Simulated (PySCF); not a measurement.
Rock-salt LiH was calculated with G0W0@PBE0 (GTH pseudopotentials, Gaussian basis, analytic continuation; PySCF).

The same calculation (at a fixed cell, not relaxed at this level and not confirmed as the measured one, 8.511 Å³/atom) with different numerical settings; throughout: k mesh 2×2×2:

| run | basis | gap over the k-points evaluated (eV) |
|---|---|---|
| 1 | DZ | 4.709 |
| 2 | TZ | 4.638 |
| 3 | QZ | ___ |

**Question.** Fill in the missing entries.

**Answer.** 
- 3, gap over the k-points evaluated (eV): 4.630

In the column gap over the k-points evaluated (eV) the first row differs from the last by +0.079 and the next to last by +0.008.

The last row is no converged limit: the 2×2×2 k mesh is very coarse for G0W0 and the gaps are not extrapolated in it, so the rows show the effect of the basis at this mesh, not the gap of bulk LiH.
